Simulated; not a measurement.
Basis-set extrapolation for C₃H₆S₂, SMILES `C1CSCS1` (PBE0-D4/def2-TZVP geometry, frozen core). Multiplicity 1, RHF reference.

```
                      def2-TZVPP   def2-QZVPP
                 HF  -912.218421  -912.246336
    MP2 correlation    -0.861814    -0.925838
CCSD(T) correlation    -0.956578      not run
```

Energies in hartree. Use E(X) = E(∞) + A·exp(−7.88·√X) for Hartree–Fock and E(X) = E(∞) + B·X^(−2.97) for correlation, with X = 3 and 4, and add CCSD(T) minus MP2 of the smaller set to the MP2 limit.

Question: What is the CCSD(T) energy at the basis-set limit?

Answer: HF limit: -912.246336 + (-0.027915) × 0.13774 = -912.25018. MP2 limit: -0.925838 + (-0.064024) × 0.74074 = -0.97326. Higher-order term: -0.956578 − (-0.861814) = -0.09476. Total: -913.31820 hartree, 376.0 kJ/mol below CCSD(T)/def2-TZVPP.

Wall-clock times of runs on this molecule (11 atoms): PBE0-D4/def2-TZVPP single point, 3.5 s; PBE0-D4/def2-TZVP vibrational analysis, 2.9 min. They ran on 4 threads of Arm Neoverse V1. The hosts were shared, and the program was a development build.
